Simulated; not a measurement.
## Molecular dynamics of CH₄O₃

Input:

```yaml
crystal:
  periodic: [false, false, false]
  atoms:
    - { symbol: O, position_ang: [-0.870291, -0.675796, -1.289896] }
    - { symbol: H, position_ang: [-0.087259, -1.043756, -0.794476] }
    - { symbol: H, position_ang: [-0.47814, -0.352941, -2.123626] }
    - { symbol: O, position_ang: [-0.469432, 1.012489, 0.665905] }
    - { symbol: C, position_ang: [0.600041, 0.363177, 1.096252] }
    - { symbol: O, position_ang: [1.06926, -0.659544, 0.60426] }
    - { symbol: H, position_ang: [-0.815326, 0.492963, -0.150046] }
    - { symbol: H, position_ang: [1.051248, 0.863307, 1.991626] }
basis:
  gaussian: { orbitals: def2-SVP }
hamiltonian:
  xc: pbe
md:
  timestep: 2.0
  n_steps: 40
  ensemble: nvt_nose_hoover
  temperature: 1000.0
  initial_velocities: maxwell_boltzmann
  seed: 125519
  nose_hoover: { tau: 20.0, chain_length: 1 }
scf:
  lower_state_search: "off"
```

Command:

```bash
$ dft run input.yaml --threads 1 --pin off --max-ram 2048MiB --backend cpu --events-out ev --progress --plain --runs-dir out
```

It starts from a relaxed structure.

Output, in part (step lines, the closing report, with atoms numbered from 0):

```
md step     0: t =     0.00 fs  T =  1000.0 K  F+E_penalty+E_count = -7230.66205690 eV  E_kin = 0.775560 eV  conserved = -7229.88649691 eV  (15 SCF iters)
md step     1: t =     2.00 fs  T =   683.4 K  F+E_penalty+E_count = -7230.30806626 eV  E_kin = 0.530007 eV  conserved = -7229.77847944 eV  (21 SCF iters)
md step     2: t =     4.00 fs  T =   613.1 K  F+E_penalty+E_count = -7230.33986484 eV  E_kin = 0.475494 eV  conserved = -7229.86801394 eV  (19 SCF iters)
md step     3: t =     6.00 fs  T =   448.3 K  F+E_penalty+E_count = -7230.15483948 eV  E_kin = 0.347691 eV  conserved = -7229.81660085 eV  (20 SCF iters)
md step     4: t =     8.00 fs  T =   484.4 K  F+E_penalty+E_count = -7230.18273539 eV  E_kin = 0.375688 eV  conserved = -7229.82557331 eV  (21 SCF iters)
md step     5: t =    10.00 fs  T =   706.6 K  F+E_penalty+E_count = -7230.35876613 eV  E_kin = 0.548011 eV  conserved = -7229.84552285 eV  (20 SCF iters)
md step     6: t =    12.00 fs  T =   671.1 K  F+E_penalty+E_count = -7230.33577749 eV  E_kin = 0.520471 eV  conserved = -7229.87216000 eV  (20 SCF iters)
md step     7: t =    14.00 fs  T =   497.4 K  F+E_penalty+E_count = -7230.11196794 eV  E_kin = 0.385782 eV  conserved = -7229.80481302 eV  (20 SCF iters)
md step     8: t =    16.00 fs  T =   532.4 K  F+E_penalty+E_count = -7230.14767629 eV  E_kin = 0.412941 eV  conserved = -7229.83646007 eV  (20 SCF iters)
md step     9: t =    18.00 fs  T =   309.2 K  F+E_penalty+E_count = -7229.92158833 eV  E_kin = 0.239792 eV  conserved = -7229.80548148 eV  (21 SCF iters)
md step    10: t =    20.00 fs  T =   311.9 K  F+E_penalty+E_count = -7229.88735839 eV  E_kin = 0.241914 eV  conserved = -7229.78863017 eV  (21 SCF iters)
md step    11: t =    22.00 fs  T =   582.2 K  F+E_penalty+E_count = -7230.12783700 eV  E_kin = 0.451495 eV  conserved = -7229.85221098 eV  (21 SCF iters)
md step    12: t =    24.00 fs  T =   458.5 K  F+E_penalty+E_count = -7229.86941349 eV  E_kin = 0.355576 eV  conserved = -7229.73147209 eV  (21 SCF iters)
md step    13: t =    26.00 fs  T =   810.2 K  F+E_penalty+E_count = -7230.23839843 eV  E_kin = 0.628372 eV  conserved = -7229.88314982 eV  (21 SCF iters)
md step    14: t =    28.00 fs  T =   693.4 K  F+E_penalty+E_count = -7229.99263761 eV  E_kin = 0.537792 eV  conserved = -7229.79698336 eV  (20 SCF iters)
md step    15: t =    30.00 fs  T =   477.9 K  F+E_penalty+E_count = -7229.77444904 eV  E_kin = 0.370632 eV  conserved = -7229.80264914 eV  (20 SCF iters)
md step    16: t =    32.00 fs  T =   539.8 K  F+E_penalty+E_count = -7229.76043810 eV  E_kin = 0.418647 eV  conserved = -7229.79353218 eV  (21 SCF iters)
md step    17: t =    34.00 fs  T =   724.3 K  F+E_penalty+E_count = -7229.89778334 eV  E_kin = 0.561758 eV  conserved = -7229.85771563 eV  (21 SCF iters)
md step    18: t =    36.00 fs  T =   881.5 K  F+E_penalty+E_count = -7229.73323427 eV  E_kin = 0.683676 eV  conserved = -7229.66366709 eV  (20 SCF iters)
md step    19: t =    38.00 fs  T =  1575.4 K  F+E_penalty+E_count = -7230.19256679 eV  E_kin = 1.221797 eV  conserved = -7229.72611188 eV  (20 SCF iters)
md step    20: t =    40.00 fs  T =  1283.0 K  F+E_penalty+E_count = -7229.75812900 eV  E_kin = 0.995013 eV  conserved = -7229.67573325 eV  (21 SCF iters)
md step    21: t =    42.00 fs  T =   937.8 K  F+E_penalty+E_count = -7229.31189175 eV  E_kin = 0.727285 eV  conserved = -7229.61452038 eV  (20 SCF iters)
md step    22: t =    44.00 fs  T =  1487.8 K  F+E_penalty+E_count = -7229.67175098 eV  E_kin = 1.153906 eV  conserved = -7229.67303248 eV  (21 SCF iters)
md step    23: t =    46.00 fs  T =  1457.6 K  F+E_penalty+E_count = -7229.64973001 eV  E_kin = 1.130419 eV  conserved = -7229.81874793 eV  (28 SCF iters)
md step    24: t =    48.00 fs  T =  1429.6 K  F+E_penalty+E_count = -7229.20153733 eV  E_kin = 1.108765 eV  conserved = -7229.52326276 eV  (20 SCF iters)
md step    25: t =    50.00 fs  T =  2230.9 K  F+E_penalty+E_count = -7229.46450607 eV  E_kin = 1.730178 eV  conserved = -7229.31375052 eV  (28 SCF iters)
md step    26: t =    52.00 fs  T =  1395.2 K  F+E_penalty+E_count = -7228.59254904 eV  E_kin = 1.082051 eV  conserved = -7229.21253976 eV  (29 SCF iters)
md step    27: t =    54.00 fs  T =  1434.4 K  F+E_penalty+E_count = -7228.56633165 eV  E_kin = 1.112440 eV  conserved = -7229.23876603 eV  (21 SCF iters)
md step    28: t =    56.00 fs  T =  2324.5 K  F+E_penalty+E_count = -7229.15469755 eV  E_kin = 1.802796 eV  conserved = -7229.22936492 eV  (21 SCF iters)
md step    29: t =    58.00 fs  T =  2941.5 K  F+E_penalty+E_count = -7229.77188682 eV  E_kin = 2.281297 eV  conserved = -7229.44567892 eV  (27 SCF iters)
md step    30: t =    60.00 fs  T =  1090.9 K  F+E_penalty+E_count = -7227.14962083 eV  E_kin = 0.846023 eV  conserved = -7228.27202792 eV  (27 SCF iters)
md step    31: t =    62.00 fs  T =  3943.7 K  F+E_penalty+E_count = -7228.99138902 eV  E_kin = 3.058565 eV  conserved = -7227.87804441 eV  (27 SCF iters)
md step    32: t =    64.00 fs  T =  2524.9 K  F+E_penalty+E_count = -7227.83865719 eV  E_kin = 1.958190 eV  conserved = -7227.69168888 eV  (26 SCF iters)
md step    33: t =    66.00 fs  T =  1777.1 K  F+E_penalty+E_count = -7227.47165119 eV  E_kin = 1.378223 eV  conserved = -7227.75979996 eV  (27 SCF iters)
md step    34: t =    68.00 fs  T =  1313.6 K  F+E_penalty+E_count = -7227.17217519 eV  E_kin = 1.018804 eV  conserved = -7227.69574582 eV  (20 SCF iters)
md step    35: t =    70.00 fs  T =  1866.2 K  F+E_penalty+E_count = -7227.83267368 eV  E_kin = 1.447386 eV  conserved = -7227.78677997 eV  (21 SCF iters)
md step    36: t =    72.00 fs  T =  2552.8 K  F+E_penalty+E_count = -7228.43911517 eV  E_kin = 1.979869 eV  conserved = -7227.63298649 eV  (27 SCF iters)
md step    37: t =    74.00 fs  T =  3483.1 K  F+E_penalty+E_count = -7229.83486082 eV  E_kin = 2.701320 eV  conserved = -7227.91776416 eV  (28 SCF iters)
md step    38: t =    76.00 fs  T =   618.3 K  F+E_penalty+E_count = -7226.97021000 eV  E_kin = 0.479515 eV  conserved = -7226.96798289 eV  (28 SCF iters)
md step    39: t =    78.00 fs  T =  3934.4 K  F+E_penalty+E_count = -7229.18211027 eV  E_kin = 3.051358 eV  conserved = -7226.21052676 eV  (26 SCF iters)
md step    40: t =    80.00 fs  T =  1568.6 K  F+E_penalty+E_count = -7227.71932891 eV  E_kin = 1.216540 eV  conserved = -7226.05629366 eV  (28 SCF iters)
Total energy: -7227.71935515 eV, -265.6137871775 hartree
Atom 0 at    -1.072458    -0.746449    -1.543742 Å, force     3.222554     4.012272    -2.519652 eV/Å
Atom 1 at    -1.676066    -1.270018    -1.148204 Å, force    -3.527319    -3.298084     2.568365 eV/Å
Atom 2 at    -0.229408    -0.880803    -1.097585 Å, force     0.767018    -0.703234     0.205662 eV/Å
Atom 3 at    -0.395538     1.111709     0.693948 Å, force     1.134731    -2.206952     0.208892 eV/Å
Atom 4 at     0.542653     0.272852     1.187519 Å, force     3.447907    -0.751847     2.690115 eV/Å
Atom 5 at     1.321045    -0.557896     0.663975 Å, force    -3.315425     2.410811     0.667060 eV/Å
Atom 6 at    -0.614424     0.619866    -0.162982 Å, force    -0.517410     0.656177    -0.254594 eV/Å
Atom 7 at     0.913843     0.500030     2.880890 Å, force    -1.212056    -0.119143    -3.565849 eV/Å
Dipole moment:    -0.343882    -0.186990    -0.030155 e Å
```

All steps were run. The conserved energy changed by up to 480 meV per atom, so the integration failed: the time step of 2 fs is too long for the fastest motions that this run met, and the later frames carry no physical meaning.

Parted: C5–H8 1.12 → 1.75 Å. It ends as CHO2 + H + H2O. Pairs count as bonded within 1.25 times the sum of covalent radii (0.12 Å more for H–H).

Last frame:

```xyz
8
Properties=species:S:1:pos:R:3
O -1.073 -0.746 -1.544
H -1.676 -1.270 -1.148
H -0.229 -0.881 -1.098
O -0.396 1.112 0.694
C 0.543 0.273 1.188
O 1.321 -0.558 0.664
H -0.614 0.620 -0.163
H 0.914 0.500 2.881
```

Run time: 46 s on 1 thread of Arm Neoverse V1, with other jobs on the host, peak memory 0.24 GiB.
